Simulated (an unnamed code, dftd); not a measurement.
System: C$_{2}$H$_{5}$, charge 0, doublet. C2H5 (SMILES [CH2]C, doublet).
B3LYP-D3(BJ)/def2-TZVP minimum from the unnamed code:
```xyz
7

C     -0.0207    -0.6912     0.0019
C      0.0032     0.7917    -0.0023
H      0.9947    -1.1171     0.0074
H     -0.5251    -1.0873     0.8864
H     -0.5178    -1.0924    -0.8844
H      0.0727     1.3495     0.9213
H      0.0803     1.3441    -0.9285
```
Charge 0, spin multiplicity 2.

Property: enthalpy of formation at 298 K (by atomisation, with harmonic B3LYP-D3(BJ) thermal terms and the atoms' measured values of the G2/97 table; no spin-orbit terms), in kJ/mol. UHF or UKS for unpaired electrons; spin-orbit terms are left out. Correlated methods leave the cores frozen. Rows without X2C or -DK are non-relativistic. CBS(X,Y): correlation extrapolated as X^-3, Hartree-Fock from the larger set (Q,5: extrapolated as (X+1)exp(-9√X)). A bracket is a step between two methods taken in the basis named. The functionals are non-relativistic, so their misses hold any scalar relativity. '+ core + X2C': CCSD(T) terms for core correlation (cc-pwCVTZ) and scalar relativity (cc-pVTZ-DK). For partners of very few electrons the exact lower level stands in for a higher one.

Compared with CCSD(T)/CBS(cc-pVQZ,cc-pV5Z) + [CCSDT(Q) - CCSD(T)]/cc-pVTZ + core + X2C (unnamed code): 121.2 kJ/mol.

Costs are rough ratios of core time, to one figure, on one kind of shared machine, summed over the single points of the molecules; atoms, geometries and frequencies are left out. The first row took roughly 4 core seconds; short runs hold start-up time.

```tsv
level	program	cost relative to the first row
PBE/def2-TZVPD	unnamed code	1
r2SCANh-D4/def2-TZVPD	unnamed code + dftd4	1
r2SCAN/def2-TZVPD	unnamed code	1
CCSD(T)/cc-pVTZ	unnamed code	5
CCSDT(Q)/cc-pVDZ	unnamed code	30
CCSDT(Q)/aug-cc-pVDZ	unnamed code	200
CCSDT(Q)/cc-pVTZ	unnamed code	1000
```

**Question.** Among the rows that cost no more than CCSD(T)/cc-pVTZ, which comes nearest?

**Answer.** r2SCANh-D4/def2-TZVPD.
| level | difference (kJ/mol) |
|---|---|
| PBE/def2-TZVPD | -32.0 |
| r2SCANh-D4/def2-TZVPD | -10.7 |
| r2SCAN/def2-TZVPD | -16.4 |
| CCSD(T)/cc-pVTZ | 53.3 |
| CCSDT(Q)/cc-pVDZ | 166.2 |
| CCSDT(Q)/aug-cc-pVDZ | 151.3 |
| CCSDT(Q)/cc-pVTZ | 53.1 |
